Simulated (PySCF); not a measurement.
**C2H4FO− (SMILES CO[CH-]F): HF/ccECP-aug-cc-pVDZ (core potential)**

What is the vertical ionisation energy of C2H4FO− at HF/ccECP-aug-cc-pVDZ (core potential)? 

The results are computed with PySCF 2.14.0.

## 1. The structure to begin with

C2H4FO− has 8 atoms, charge -1, and is taken as a singlet. SMILES: `CO[CH-]F`. The shape is that of a GFN2-xTB optimisation. This is one conformer, not always the lowest.

Bond lengths: C1–O2 1.382 Å, O2–C3 1.475 Å, C3–F4 1.511 Å, C1–H5 1.100 Å, C1–H6 1.104 Å, C1–H7 1.102 Å, C3–H8 1.128 Å. Angles: C1–O2–C3 111.0°, O2–C3–F4 103.5°, O2–C1–H5 108.2°, O2–C1–H6 111.9°, O2–C1–H7 112.1°, O2–C3–H8 100.3°, F4–C3–H8 99.8°, H5–C1–H6 108.9°, H5–C1–H7 108.3°, H6–C1–H7 107.4°.

## 2. The energy at HF/ccECP-aug-cc-pVDZ (core potential)

input.py

```python
# CO[CH-]F
from pyscf import gto

molecule = gto.Mole()
molecule.atom = [
    ('C', (-0.253650, 0.986170, 0.226990)),
    ('O', (0.263130, 0.096270, -0.694750)),
    ('C', (0.652050, -1.170760, -0.046950)),
    ('F', (-0.634600, -1.962200, -0.018520)),
    ('H', (-0.387060, 1.957560, -0.270740)),
    ('H', (0.417160, 1.117960, 1.093980)),
    ('H', (-1.232700, 0.659380, 0.614500)),
    ('H', (1.175670, -1.684400, -0.904500)),
]
molecule.max_memory = 1860
molecule.ecp = 'ccecp'
molecule.verbose = 3
molecule.basis = 'ccecp-aug-cc-pvdz'
molecule.charge = -1
molecule.build()

hf = molecule.RHF()
hf.conv_tol = 1e-10
hf.kernel()
if not hf.converged:
    hf = hf.newton().run(hf.mo_coeff, hf.mo_occ)

energy = hf.e_tot
print('Final energy', energy)
```

Launch:

```
OMP_NUM_THREADS=1 python input.py
```

The program printed:

```text
converged SCF energy = -53.0230818636553
Final energy -53.02308186365535
```

Wall time 11 s (1 thread of Arm Neoverse V1, shared host); peak memory 0.34 GiB.

## 3. Doublet neutral C2H4FO at the same level

mol.xyz

```xyz
8

C     -0.253650     0.986170     0.226990
O      0.263130     0.096270    -0.694750
C      0.652050    -1.170760    -0.046950
F     -0.634600    -1.962200    -0.018520
H     -0.387060     1.957560    -0.270740
H      0.417160     1.117960     1.093980
H     -1.232700     0.659380     0.614500
H      1.175670    -1.684400    -0.904500
```

calc.py

```python
from pyscf import gto

mol = gto.M(
    atom='mol.xyz',
    spin=1,
    basis='ccecp-aug-cc-pvdz',
    ecp={'C': 'ccecp', 'O': 'ccecp', 'F': 'ccecp', 'H': 'ccecp'},
    max_memory=1860,
    verbose=4,
)

myscf = mol.UHF()
myscf.conv_tol = 1e-10
myscf.kernel()
if not myscf.converged:
    myscf = myscf.newton().run(myscf.mo_coeff, myscf.mo_occ)

e_final = myscf.e_tot
print('Final energy', e_final)
```

Launch:

```
OMP_NUM_THREADS=1 python calc.py
```

The program printed:

```text
PySCF version 2.14.0

[INPUT] num. atoms = 8
[INPUT] num. electrons = 25
[INPUT] charge = 0
[INPUT] spin (= nelec alpha-beta = 2S) = 1
[INPUT] symmetry False subgroup None
[INPUT] Mole.unit = angstrom
[INPUT] Symbol           X                Y                Z      unit          X                Y                Z       unit  Magmom
[INPUT]  1 C     -0.253650000000   0.986170000000   0.226990000000 AA   -0.479329031496   1.863591212262   0.428948933015 Bohr   0.0
[INPUT]  2 O      0.263130000000   0.096270000000  -0.694750000000 AA    0.497243635157   0.181923934012  -1.312887225042 Bohr   0.0
[INPUT]  3 C      0.652050000000  -1.170760000000  -0.046950000000 AA    1.232195919523  -2.212415757596  -0.088722641548 Bohr   0.0
[INPUT]  4 F     -0.634600000000  -1.962200000000  -0.018520000000 AA   -1.199220198649  -3.708020601622  -0.034997727827 Bohr   0.0
[INPUT]  5 H     -0.387060000000   1.957560000000  -0.270740000000 AA   -0.731437393774   3.699252272404  -0.511624450965 Bohr   0.0
[INPUT]  6 H      0.417160000000   1.117960000000   1.093980000000 AA    0.788318150124   2.112638218219   2.067322585752 Bohr   0.0
[INPUT]  7 H     -1.232700000000   0.659380000000   0.614500000000 AA   -2.329465393751   1.246047612016   1.161236703545 Bohr   0.0
[INPUT]  8 H      1.175670000000  -1.684400000000  -0.904500000000 AA    2.221694312867  -3.183054684217  -1.709257279669 Bohr   0.0

nuclear repulsion = 68.9070882951553
number of shells = 52
number of NR pGTOs = 284
number of NR cGTOs = 124
basis = ccecp-aug-cc-pvdz
ecp = {'C': 'ccecp', 'O': 'ccecp', 'F': 'ccecp', 'H': 'ccecp'}

******** <class 'pyscf.scf.uhf.UHF'> ********
method = UHF
initial guess = minao
damping factor = 0
level_shift factor = 0
DIIS = <class 'pyscf.scf.diis.CDIIS'>
diis_start_cycle = 1
diis_space = 8
diis_damp = 0
SCF conv_tol = 1e-10
SCF conv_tol_grad = None
SCF max_cycles = 50
direct_scf = True
direct_scf_tol = 1e-13
number electrons alpha = 13  beta = 12
Set gradient conv threshold to 1e-05
init E= -52.6620770618866
[... the frontier-level lines of each cycle are left out ...]

cycle= 1 E= -52.8783779199541  delta_E= -0.216  |g|= 0.488  |ddm|= 4.48
cycle= 2 E= -52.9637505503884  delta_E= -0.0854  |g|= 0.33  |ddm|= 1.84
cycle= 3 E= -53.0069739657665  delta_E= -0.0432  |g|= 0.0559  |ddm|= 0.708
cycle= 4 E= -53.0109034342255  delta_E= -0.00393  |g|= 0.0209  |ddm|= 0.463
cycle= 5 E= -53.0116819513799  delta_E= -0.000779  |g|= 0.0103  |ddm|= 0.0929
cycle= 6 E= -53.0119454107973  delta_E= -0.000263  |g|= 0.00486  |ddm|= 0.0626
cycle= 7 E= -53.0120069411371  delta_E= -6.15e-05  |g|= 0.00205  |ddm|= 0.0351
cycle= 8 E= -53.0120151691868  delta_E= -8.23e-06  |g|= 0.00105  |ddm|= 0.0129
cycle= 9 E= -53.0120168880777  delta_E= -1.72e-06  |g|= 0.000517  |ddm|= 0.0055
cycle= 10 E= -53.0120174473984  delta_E= -5.59e-07  |g|= 0.000258  |ddm|= 0.0032
cycle= 11 E= -53.0120176133414  delta_E= -1.66e-07  |g|= 0.000128  |ddm|= 0.00171
cycle= 12 E= -53.0120176566174  delta_E= -4.33e-08  |g|= 6.96e-05  |ddm|= 0.000871
cycle= 13 E= -53.0120176705081  delta_E= -1.39e-08  |g|= 3.26e-05  |ddm|= 0.000523
cycle= 14 E= -53.0120176733545  delta_E= -2.85e-09  |g|= 1.37e-05  |ddm|= 0.000243
cycle= 15 E= -53.0120176737398  delta_E= -3.85e-10  |g|= 6.81e-06  |ddm|= 8.04e-05
cycle= 16 E= -53.012017673815  delta_E= -7.52e-11  |g|= 3.58e-06  |ddm|= 2.76e-05
Extra cycle  E= -53.0120176738332  delta_E= -1.82e-11  |g|= 2.49e-06  |ddm|= 1.32e-05
converged SCF energy = -53.0120176738332  <S^2> = 0.75622989  2S+1 = 2.0062202
Final energy -53.01201767383316
```

Run time: 16 s. Hardware: 1 thread of Arm Neoverse V1, shared host; peak memory 0.35 GiB.

## 4. What came out

Level: HF/ccECP-aug-cc-pVDZ (core potential).

```
                                                              quantity         value
                                         singlet C2H4FO−: total energy  -53.02308 Eh
                                          singlet C2H4FO−: HOMO energy      -2.27 eV
                                          singlet C2H4FO−: LUMO energy       4.54 eV
singlet C2H4FO−: HOMO–LUMO gap (to an unbound level, set by the basis)       6.81 eV
                                  doublet neutral C2H4FO: total energy  -53.01202 Eh
                                 doublet neutral C2H4FO: dipole moment        2.08 D
            doublet neutral C2H4FO: HOMO energy (highest over α and β)     -12.53 eV
             doublet neutral C2H4FO: LUMO energy (lowest over α and β)       0.88 eV
                                          doublet neutral C2H4FO: ⟨S²⟩         0.756
                   vertical detachment energy (to the doublet neutral)      0.301 eV
```

What this shows: The vertical ionisation energy comes to 0.30 eV (6.9 kcal/mol). The negative HOMO energy of the first species, 2.27 eV, lies 1.97 eV above that difference. Mulliken charges (singlet C2H4FO−) run from -1.14 on H7 to +3.81 on C1; in a basis this large or diffuse they mean little. Mulliken charges (doublet neutral C2H4FO) run from -1.05 on H7 to +3.59 on C1; in a basis this large or diffuse they mean little.
